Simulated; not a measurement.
Job for the program: R-CCSD(T)/aug-cc-pV(D+d)Z on CH4 (SMILES C). Files ending in .json are basis or fitting sets from the Basis Set Exchange.

Input:
```yaml
crystal:
  periodic: [false, false, false]
  atoms:
    - {symbol: C, position_ang: [0.03880992, 0.04172191, 3.62609423]}
    - {symbol: H, position_ang: [-0.18286523, 0.71294005, 2.79833318]}
    - {symbol: H, position_ang: [-0.88681094, -0.39355590, 4.00152281]}
    - {symbol: H, position_ang: [0.69842848, -0.75297708, 3.27924938]}
    - {symbol: H, position_ang: [0.52846772, 0.59396375, 4.42723498]}
basis:
  gaussian:
    orbitals: aug-cc-pV_D+d_Z.json
magnetization: {spin_polarized: false}
correlation: {method: ccsd_t, electrons: outside_noble_gas}
scf: {lower_state_search: off}
```

Program output:

```
WARN dft: RAYON_NUM_THREADS=1 ignored (pool sized by the plan → 1); use --threads N
Functional definition: HF
these checks for a lower state are left out or cut short: stability, starts, cluster_reference, orbital_swaps, neighbouring_geometries, increment
integrals: 0.03 GiB planned
572 factors; integrals over basis functions are off by at most 7.4e-4 eV
mean field: 0.07 GiB planned
mean field evaluation 1: about -1092.4787 eV, gradient 2.4e1 eV
mean field evaluation 2: about -1092.4787 eV, gradient 2.4e1 eV
mean field evaluation 4: about -1093.8760 eV, gradient 1.5e0 eV
mean field evaluation 8: about -1093.8876 eV, gradient 1.7e-6 eV
mean field -1093.88764094 eV, -40.1996293410 hartree, gradient 1.8e-6 eV, S^2 0.000000; 0 other end points of the search recorded, 0 dependent functions left out
1 core orbitals not correlated
reference -1093.88764094 eV, -40.1996293410 hartree; 4, 4 occupied and 54, 54 virtual orbitals, 572 factors
second order -4.56839116 eV of doubles, -0.00000000 eV of singles
coupled cluster: 0.11 GiB planned
cycle   1  -5.04293288 eV  change   -4.7e-1 eV  update   4.2e-2
cycle   2  -5.19267273 eV  change   -1.5e-1 eV  update   1.3e-2
cycle   3  -5.20357586 eV  change   -1.1e-2 eV  update   2.9e-3
cycle   4  -5.20382519 eV  change   -2.5e-4 eV  update   7.9e-4
cycle   5  -5.20381394 eV  change    1.1e-5 eV  update   1.9e-4
cycle   6  -5.20385001 eV  change   -3.6e-5 eV  update   5.4e-5
cycle   7  -5.20386665 eV  change   -1.7e-5 eV  update   1.1e-5
cycle   8  -5.20386916 eV  change   -2.5e-6 eV  update   2.6e-6
perturbative correction -0.12219045 eV, -0.0044904163 hartree
Total energy: -1099.21370056 eV, -40.3953584216 hartree
Checks for a lower state left out: stability, starts, cluster_reference, orbital_swaps, neighbouring_geometries, increment
```

The run converged.

Cost: roughly 0.4 core-seconds.
